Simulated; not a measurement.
# BH (SMILES [BH]) at MRCISD+Q(4,6)/def2-SVP (sfX2C, ground state, 2 states averaged)

Aim: the energy change on altering one bond length of BH at MRCISD+Q(4,6)/def2-SVP (sfX2C, ground state, 2 states averaged), from 2 runs. 

Program for the calculation: unnamed code.

## 1. The system as given

BH: 2 atoms, total charge 0, spin state singlet. As SMILES, `[BH]`. The bond length is the measured one.

Bond lengths: B1–H2 1.232 Å.

## 2. A single-point energy at MRCISD+Q(4,6)/def2-SVP (sfX2C, ground state, 2 states averaged)

Contents of job.yaml:

```yaml
crystal:
  periodic: [false, false, false]
  atoms:
    - symbol: B
      position_ang: [0.000000, 0.000000, 0.000000]
    - symbol: H
      position_ang: [0.000000, 0.000000, 1.232400]
basis:
  gaussian: {orbitals: def2-SVP}
hamiltonian: {pseudopotentials: {relativity: scalar}}
magnetization: {spin_polarized: false, initial_magnetization: 0}
accuracy: high
correlation:
  method: fic_mrcisd_q
  active_space: {window: {electrons: 4, orbitals: 6}, states: [{multiplicity: 1, weights: [1, 1]}], root: 0}
  electrons: all
```

Run with:

```
$ dft run job.yaml --threads 1 --pin off --max-ram 2610MiB --events-out events.jsonl --progress --plain --runs-dir runs
```

Log:

```text
Warning: RAYON_NUM_THREADS=1 ignored (pool sized by the plan → 1); use --threads N
Functional definition: HF
  name "HF"
  exchange = exact_x
  correlation = 0
341 factors; integrals over basis functions are off by at most 3.3e-9 eV
mean field evaluation 1: about -682.8109 eV, gradient 7.4e0 eV
mean field evaluation 2: about -682.8106 eV, gradient 7.4e0 eV
mean field evaluation 4: about -683.1567 eV, gradient 4.6e-1 eV
mean field evaluation 8: about -683.1588 eV, gradient 3.3e-7 eV
mean field -683.15883767 eV, -25.1056242228 hartree, gradient 8.7e-8 eV, S^2 0.000000; 0 other end points of the search recorded, 0 dependent functions left out; unrestricted orbitals would lower it
reference -683.15883767 eV, -25.1056242228 hartree; 3, 3 occupied and 16, 16 virtual orbitals, 341 factors
state -684.51440143 eV, -25.1554402721 hartree
state -681.58794880 eV, -25.0478951214 hartree
contracted CI cycle   1: correlation 0.00000000 eV, 0.0000000000 hartree, residual 8.32e0 eV
contracted CI cycle   2: correlation -0.98833771 eV, -0.0363207409 hartree, residual 2.01e0 eV
contracted CI cycle   3: correlation -1.04063328 eV, -0.0382425675 hartree, residual 4.27e-1 eV
contracted CI cycle   4: correlation -1.04317920 eV, -0.0383361286 hartree, residual 1.03e-1 eV
contracted CI cycle   5: correlation -1.04332504 eV, -0.0383414879 hartree, residual 2.53e-2 eV
contracted CI cycle   6: correlation -1.04333255 eV, -0.0383417641 hartree, residual 6.48e-3 eV
contracted CI cycle   7: correlation -1.04333309 eV, -0.0383417837 hartree, residual 1.82e-3 eV
contracted CI cycle   8: correlation -1.04333313 eV, -0.0383417854 hartree, residual 6.14e-4 eV
contracted CI cycle   9: correlation -1.04333314 eV, -0.0383417856 hartree, residual 1.82e-4 eV
contracted CI cycle  10: correlation -1.04333314 eV, -0.0383417856 hartree, residual 5.28e-5 eV
contracted CI cycle  11: correlation -1.04333314 eV, -0.0383417856 hartree, residual 1.37e-5 eV
state -684.51440143 eV, -25.1554402721 hartree; corrected -685.58027753 eV, -25.1946104962 hartree
contracted CI cycle   1: correlation 0.00000000 eV, 0.0000000000 hartree, residual 7.75e0 eV
contracted CI cycle   2: correlation -0.89487504 eV, -0.0328860513 hartree, residual 1.88e0 eV
contracted CI cycle   3: correlation -0.94756376 eV, -0.0348223258 hartree, residual 4.28e-1 eV
contracted CI cycle   4: correlation -0.95049459 eV, -0.0349300319 hartree, residual 1.12e-1 eV
contracted CI cycle   5: correlation -0.95068114 eV, -0.0349368876 hartree, residual 2.76e-2 eV
contracted CI cycle   6: correlation -0.95069200 eV, -0.0349372864 hartree, residual 6.99e-3 eV
contracted CI cycle   7: correlation -0.95069271 eV, -0.0349373128 hartree, residual 1.92e-3 eV
contracted CI cycle   8: correlation -0.95069276 eV, -0.0349373147 hartree, residual 4.61e-4 eV
contracted CI cycle   9: correlation -0.95069277 eV, -0.0349373148 hartree, residual 1.06e-4 eV
contracted CI cycle  10: correlation -0.95069277 eV, -0.0349373148 hartree, residual 2.92e-5 eV
contracted CI cycle  11: correlation -0.95069277 eV, -0.0349373148 hartree, residual 8.27e-6 eV
contracted CI cycle  12: correlation -0.95069277 eV, -0.0349373148 hartree, residual 2.08e-6 eV
state -681.58794880 eV, -25.0478951214 hartree; corrected -682.55888338 eV, -25.0835763093 hartree
Total energy: -685.58027753 eV, -25.1946104962 hartree
Relativity: scalar
```

It took 0.76 s on 1 thread of Arm Neoverse V2, shared host.

## 3. The distorted shape, same level

Changes to job.yaml since step 2:

```diff
@@ -4,5 +4,5 @@
     - symbol: B
-      position_ang: [0.000000, 0.000000, 0.000000]
+      position_ang: [0.159380, -0.013041, -0.012724]
     - symbol: H
-      position_ang: [0.000000, 0.000000, 1.232400]
+      position_ang: [0.007510, 0.034032, 1.257328]
 basis:
```

Run with:

```
$ dft run job.yaml --threads 1 --pin off --max-ram 2610MiB --events-out events.jsonl --progress --plain --runs-dir runs
```

Log:

```text
Warning: RAYON_NUM_THREADS=1 ignored (pool sized by the plan → 1); use --threads N
Functional definition: HF
  name "HF"
  exchange = exact_x
  correlation = 0
343 factors; integrals over basis functions are off by at most 2.7e-9 eV
mean field evaluation 1: about -682.7690 eV, gradient 7.4e0 eV
mean field evaluation 2: about -682.7687 eV, gradient 7.4e0 eV
mean field evaluation 4: about -683.1283 eV, gradient 5.0e-1 eV
mean field evaluation 8: about -683.1308 eV, gradient 2.4e-4 eV
mean field -683.13084924 eV, -25.1045956669 hartree, gradient 1.3e-8 eV, S^2 0.000000; 0 other end points of the search recorded, 0 dependent functions left out; unrestricted orbitals would lower it
reference -683.13084924 eV, -25.1045956669 hartree; 3, 3 occupied and 16, 16 virtual orbitals, 343 factors
state -684.52402738 eV, -25.1557940192 hartree
state -681.60499465 eV, -25.0485215449 hartree
contracted CI cycle   1: correlation 0.00000000 eV, 0.0000000000 hartree, residual 8.17e0 eV
contracted CI cycle   2: correlation -0.96821657 eV, -0.0355813027 hartree, residual 1.97e0 eV
contracted CI cycle   3: correlation -1.01921084 eV, -0.0374553075 hartree, residual 4.19e-1 eV
contracted CI cycle   4: correlation -1.02168970 eV, -0.0375464038 hartree, residual 1.01e-1 eV
contracted CI cycle   5: correlation -1.02183078 eV, -0.0375515886 hartree, residual 2.46e-2 eV
contracted CI cycle   6: correlation -1.02183796 eV, -0.0375518523 hartree, residual 6.27e-3 eV
contracted CI cycle   7: correlation -1.02183846 eV, -0.0375518707 hartree, residual 1.73e-3 eV
contracted CI cycle   8: correlation -1.02183850 eV, -0.0375518722 hartree, residual 5.66e-4 eV
contracted CI cycle   9: correlation -1.02183850 eV, -0.0375518723 hartree, residual 1.67e-4 eV
contracted CI cycle  10: correlation -1.02183850 eV, -0.0375518724 hartree, residual 4.87e-5 eV
contracted CI cycle  11: correlation -1.02183850 eV, -0.0375518724 hartree, residual 1.27e-5 eV
state -684.52402738 eV, -25.1557940192 hartree; corrected -685.56772271 eV, -25.1941491150 hartree
contracted CI cycle   1: correlation 0.00000000 eV, 0.0000000000 hartree, residual 7.58e0 eV
contracted CI cycle   2: correlation -0.87459039 eV, -0.0321406039 hartree, residual 1.84e0 eV
contracted CI cycle   3: correlation -0.92591201 eV, -0.0340266387 hartree, residual 4.19e-1 eV
contracted CI cycle   4: correlation -0.92874149 eV, -0.0341306204 hartree, residual 1.09e-1 eV
contracted CI cycle   5: correlation -0.92892046 eV, -0.0341371971 hartree, residual 2.66e-2 eV
contracted CI cycle   6: correlation -0.92893068 eV, -0.0341375728 hartree, residual 6.75e-3 eV
contracted CI cycle   7: correlation -0.92893136 eV, -0.0341375977 hartree, residual 1.84e-3 eV
contracted CI cycle   8: correlation -0.92893140 eV, -0.0341375994 hartree, residual 4.43e-4 eV
contracted CI cycle   9: correlation -0.92893140 eV, -0.0341375995 hartree, residual 1.04e-4 eV
contracted CI cycle  10: correlation -0.92893140 eV, -0.0341375995 hartree, residual 2.89e-5 eV
contracted CI cycle  11: correlation -0.92893140 eV, -0.0341375995 hartree, residual 8.08e-6 eV
contracted CI cycle  12: correlation -0.92893140 eV, -0.0341375995 hartree, residual 1.99e-6 eV
state -681.60499465 eV, -25.0485215449 hartree; corrected -682.55355576 eV, -25.0833805227 hartree
Total energy: -685.56772271 eV, -25.1941491150 hartree
Relativity: scalar
```

Wall time 0.8 s (1 thread of Arm Neoverse V2, shared host).

## 4. Results

At MRCISD+Q(4,6)/def2-SVP (sfX2C, ground state, 2 states averaged):

```
                                                          quantity         value
                      first shape: energy of the lowest of 2 roots  -25.19461 Eh
    first shape: lowest excitation energy within this active space       3.02 eV
                  distorted shape: energy of the lowest of 2 roots  -25.19415 Eh
distorted shape: lowest excitation energy within this active space       3.01 eV
 energy change with the B1–H2 bond stretched from 1.232 to 1.280 Å      0.013 eV
```

In words: With the B1–H2 bond stretched from 1.232 to 1.280 Å the energy rises by 0.01 eV (0.3 kcal/mol). The first shape isn't relaxed at this level, so the change isn't measured from a minimum. The restricted solution (first shape) is unstable to spin breaking: an unrestricted one lies lower. The restricted solution (distorted shape) is unstable to spin breaking: an unrestricted one lies lower.
